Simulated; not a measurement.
Input file for the program: R-PBE0/def2-TZVPPD on CH2F2 (SMILES FCF). Files ending in .json are basis or fitting sets from the Basis Set Exchange.

Input:
```yaml
crystal:
  periodic: [false, false, false]
  atoms:
    - {symbol: F, position_ang: [0.02989755, -1.11216262, 3.08486284]}
    - {symbol: C, position_ang: [0.28493594, 0.20142357, 3.36723849]}
    - {symbol: F, position_ang: [0.32677353, 0.34248939, 4.72225178]}
    - {symbol: H, position_ang: [-0.52937391, 0.80654702, 2.97105149]}
    - {symbol: H, position_ang: [1.25675916, 0.46397718, 2.95153279]}
basis:
  gaussian:
    orbitals: def2-TZVPPD.json
hamiltonian:
  xc: {name: PBE0}
scf: {lower_state_search: off}
```

The head of its log:

```
WARN dft: RAYON_NUM_THREADS=1 ignored (pool sized by the plan → 1); use --threads N
Functional definition: PBE0
these checks for a lower state are left out or cut short: stability, starts, cluster_reference, orbital_swaps, neighbouring_geometries, increment
integrals: 0.04 GiB planned
686 factors; their error is unknown
mean field: 0.48 GiB planned
mean field evaluation 1: about -6498.4431 eV, gradient 2.8e1 eV
mean field evaluation 2: about -6498.1708 eV, gradient 3.3e1 eV
```

**Question.** Predict the final total energy.

**Answer.** -238.8567 hartree.
